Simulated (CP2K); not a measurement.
# PM3 run of C4H2 (1,3-butadiyne)

What is the energy change on altering one bond length of C4H2 (1,3-butadiyne) at PM3? 

The calculation is run with CP2K 2026.2.

4 further runs of the same task are left out: 1 that didn't finish, 3 set aside as unsound or not needed.

## (1) The system as given

The species is C4H2 (6 atoms), meant as a singlet with charge 0. As SMILES, `C#CC#C`. The coordinates come from a PBE0-D4/def2-TZVP relaxation.

Bond lengths: C1–C2 1.205 Å, C2–C3 1.364 Å, C3–C4 1.205 Å, C1–H5 1.064 Å, C4–H6 1.064 Å. Angles: C1–C2–C3 180.0°, C2–C3–C4 180.0°, C2–C1–H5 180.0°, C3–C4–H6 180.0°.

## (2) A single-point energy at PM3

Input file qs.inp:

```
&FORCE_EVAL
  METHOD QS
  &DFT
    &QS
      METHOD PM3
      EPS_DEFAULT 1.0E-10
      &SE
        &COULOMB
          CUTOFF [angstrom] 50
          RC_RANGE [angstrom] 0
        &END COULOMB
        &EXCHANGE
          CUTOFF [angstrom] 50
          RC_RANGE [angstrom] 0
        &END EXCHANGE
      &END SE
    &END QS
    &POISSON
      PERIODIC NONE
      POISSON_SOLVER ANALYTIC
    &END POISSON
    &SCF
      SCF_GUESS ATOMIC
      EPS_SCF 1.0E-06
      MAX_SCF 40
      &OT
        MINIMIZER DIIS
        PRECONDITIONER FULL_ALL
      &END OT
      &OUTER_SCF
        EPS_SCF 1.0E-06
        MAX_SCF 5
      &END OUTER_SCF
    &END SCF
    &PRINT
      &MOMENTS
        PERIODIC F
        REFERENCE COM
        MAX_MOMENT 1
      &END MOMENTS
      &MO_CUBES
        NLUMO 3
        NHOMO -1
        WRITE_CUBE F
      &END MO_CUBES
      &HIRSHFELD OFF
      &END HIRSHFELD
    &END PRINT
  &END DFT
  &SUBSYS
    &CELL
      ABC 16.4 15.4 13.8
      PERIODIC NONE
    &END CELL
    &COORD
      C      1.419140    -1.102190     0.574700
      C      0.512970    -0.398530     0.207720
      C     -0.513080     0.398350    -0.207780
      C     -1.419150     1.102170    -0.574710
      H      2.219890    -1.723930     0.898960
      H     -2.219770     1.724120    -0.898890
    &END COORD
    &TOPOLOGY
      &CENTER_COORDINATES
      &END CENTER_COORDINATES
    &END TOPOLOGY
  &END SUBSYS
&END FORCE_EVAL

&GLOBAL
  PROJECT_NAME qs
  RUN_TYPE ENERGY
  PRINT_LEVEL MEDIUM
&END GLOBAL
```

Started as:

```
$ OMP_NUM_THREADS=1 cp2k.psmp -i qs.inp -o qs.out
```

Standard output (excerpt; [...] marks lines left out):

```text
CP2K| version string:                                       CP2K version 2026.2
[...]
 GLOBAL| Method name                                                        CP2K
[...]
 GLOBAL| Run type                                                         ENERGY
[...]
                             - Atoms:                                          6
[...]
                             - Spherical basis functions:                     18
[...]
 Number of electrons:                                                         18
[...]
     1 OT DIIS     0.15E+00    0.0     0.46641568       -14.2675427629 -1.43E+01
[...]
     7 OT DIIS     0.15E+00    0.0     0.00000038       -18.4030062584 -3.53E-11
  *** SCF run converged in     7 steps ***
  Core-core repulsion energy [eV]:                            815.93947169996113
  Core Hamiltonian energy [eV]:                              -762.90416138963542
  Two-electron integral energy [eV]:                        -1107.61315544466015
  Electronic energy [eV]:                                   -1316.71073911196549
  Total energy [eV]:                                         -500.77126741200442
  Atomic reference energy [eV]:                               505.22698750549762
  Heat of formation [kcal/mol]:                               102.75135448252426
[...]
 SE_DIPOLE| Moment [Debye]         -0.00012384      -0.00020572      -0.00007714
 SE_DIPOLE| Derivative [a.u.]       0.00000000       0.00000000       0.00000000
 *** WARNING in qs_scf_post_se.F:140 :: Printing of MO cube files not ***
 *** implemented for Semi-Empirical method.                           ***
 ENERGY| Total FORCE_EVAL ( QS ) energy [hartree]            -18.403006258402726
[...]
```

It took 0.6 s on 1 thread of Arm Neoverse V1, shared host.

## (3) The distorted shape at the same level

Input file job.inp:

```
&GLOBAL
  PROJECT_NAME job
  RUN_TYPE ENERGY
  PRINT_LEVEL MEDIUM
&END GLOBAL

&FORCE_EVAL
  METHOD QS
  &DFT
    &QS
      METHOD PM3
      EPS_DEFAULT 1.0E-10
      &SE
        &COULOMB
          CUTOFF [angstrom] 50
          RC_RANGE [angstrom] 0
        &END COULOMB
        &EXCHANGE
          CUTOFF [angstrom] 50
          RC_RANGE [angstrom] 0
        &END EXCHANGE
      &END SE
    &END QS
    &POISSON
      PERIODIC NONE
      POISSON_SOLVER ANALYTIC
    &END POISSON
    &SCF
      SCF_GUESS ATOMIC
      EPS_SCF 1.0E-06
      MAX_SCF 40
      &OT
        MINIMIZER DIIS
        PRECONDITIONER FULL_ALL
      &END OT
      &OUTER_SCF
        EPS_SCF 1.0E-06
        MAX_SCF 5
      &END OUTER_SCF
    &END SCF
    &PRINT
      &MOMENTS
        PERIODIC F
        REFERENCE COM
        MAX_MOMENT 1
      &END MOMENTS
      &MO_CUBES
        NLUMO 3
        NHOMO -1
        WRITE_CUBE F
      &END MO_CUBES
      &HIRSHFELD OFF
      &END HIRSHFELD
    &END PRINT
  &END DFT
  &SUBSYS
    &CELL
      ABC 16.7 15.7 13.9
      PERIODIC NONE
    &END CELL
    &COORD
      C      1.726976    -1.341271     0.699359
      C      0.820806    -0.637611     0.332379
      C     -0.513080     0.398350    -0.207780
      C     -1.419150     1.102170    -0.574710
      H      2.527726    -1.963011     1.023619
      H     -2.219770     1.724120    -0.898890
    &END COORD
    &TOPOLOGY
      &CENTER_COORDINATES
      &END CENTER_COORDINATES
    &END TOPOLOGY
  &END SUBSYS
&END FORCE_EVAL
```

Started as:

```
$ OMP_NUM_THREADS=1 cp2k.psmp -i job.inp > job.out 2>&1
```

Standard output (excerpt; [...] marks lines left out):

```text
CP2K| version string:                                       CP2K version 2026.2
[...]
 GLOBAL| Method name                                                        CP2K
[...]
 GLOBAL| Run type                                                         ENERGY
[...]
                             - Atoms:                                          6
[...]
                             - Spherical basis functions:                     18
[...]
 Number of electrons:                                                         18
[...]
     1 OT DIIS     0.15E+00    0.0     0.48720246       -14.3239549602 -1.43E+01
[...]
     8 OT DIIS     0.15E+00    0.0     0.00000021       -18.3114811392 -3.62E-11
  *** SCF run converged in     8 steps ***
  Core-core repulsion energy [eV]:                            765.15917002181175
  Core Hamiltonian energy [eV]:                              -757.59197084665016
  Two-electron integral energy [eV]:                        -1011.69588286982969
  Electronic energy [eV]:                                   -1263.43991228156483
  Total energy [eV]:                                         -498.28074225975314
  Atomic reference energy [eV]:                               505.22698750549762
  Heat of formation [kcal/mol]:                               160.18423343295856
[...]
 SE_DIPOLE| Moment [Debye]         -0.00011613      -0.00018710      -0.00007359
 SE_DIPOLE| Derivative [a.u.]       0.00000000       0.00000000       0.00000000
 *** WARNING in qs_scf_post_se.F:140 :: Printing of MO cube files not ***
 *** implemented for Semi-Empirical method.                           ***
 ENERGY| Total FORCE_EVAL ( QS ) energy [hartree]            -18.311481139159252
[...]
```

Wall time 0.62 s (1 thread of Arm Neoverse V1, shared host).

## (4) Outcome

Level: PM3.

| quantity | value |
| --- | --- |
| first shape: total energy | -18.40301 Eh |
| first shape: dipole moment | 0.00 D |
| first shape: heat of formation | 102.8 kcal/mol |
| distorted shape: total energy | -18.31148 Eh |
| distorted shape: dipole moment | 0.00 D |
| distorted shape: heat of formation | 160.2 kcal/mol |
| energy change with the C2–C3 bond stretched from 1.364 to 1.773 Å | 2.491 eV |

With the C2–C3 bond stretched from 1.364 to 1.773 Å the energy rises by 2.49 eV (57 kcal/mol). The first shape isn't relaxed at this level, so the change isn't measured from a minimum.
